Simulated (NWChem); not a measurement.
# phenol (C6H6O); SMILES c1(O)ccccc1

```xyz
13

O     -0.0645    -2.2967     0.0000
C     -0.0088    -0.9477     0.0000
C     -1.2185    -0.2438     0.0000
C     -1.2100     1.1470     0.0000
C     -0.0064     1.8549     0.0000
C      1.1955     1.1504     0.0000
C      1.1999    -0.2435     0.0000
H      0.8308    -2.6511     0.0000
H     -2.1524    -0.8095     0.0000
H     -2.1605     1.6867     0.0000
H     -0.0069     2.9469     0.0000
H      2.1472     1.6880     0.0000
H      2.1477    -0.7918     0.0000
```
Atoms are numbered in this order, from 1.

All runs: NWChem. Pople sets run with spherical d functions. Geometry: optimised at PBE0/def2-SVP.

For level B3LYP/def2-TZVP:

```yaml
highest occupied level (eV): -6.29
orbital gap (eV): 5.82
```

How do the values read with level B3LYP/6-31G* instead?


| Quantity | Result |
|---|---|
| highest occupied level (eV) | -5.92 |
| orbital gap (eV) | 5.99 |
